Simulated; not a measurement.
## How the bulk modulus of tetragonal perovskite BaTiO₃ (room-temperature form, which distorts further on cooling) moves with the method

No measured value is used here.

| level (code) | value (GPa) | cell (Å³/atom) |
|---|---|---|
| LDA | 152 | 12.26 |
| PBE | 84.2 | 13.35 |
| PBE+SOC | 84.2 | 13.35 |
| PBEsol | (withheld) | 12.65 |
| revPBE | 52.6 | 13.86 |
| RPBE | 38.2 | 14.12 |
| PBE-D3(BJ) | (withheld) | 12.93 |
| PBEsol-D3(BJ) | 151 | 12.33 |
| r²SCAN+rVV10 | (withheld) | 12.80 |

Task: Complete the blanks.

Result: 
- PBEsol, value (GPa): 125
- PBE-D3(BJ), value (GPa): 112
- r²SCAN+rVV10, value (GPa): 129

LDA, PBE, PBE+SOC, PBEsol, revPBE, RPBE, PBE-D3(BJ), PBEsol-D3(BJ), r²SCAN+rVV10: the relaxation could not lower the start's symmetry, so the cell can be a saddle point above a distorted one. Each level is taken at its own relaxed cell. Cutoffs differ between the levels. The program's density-functional and Hartree–Fock values are scalar-relativistic unless marked +SOC, with PAW data made under PBE.
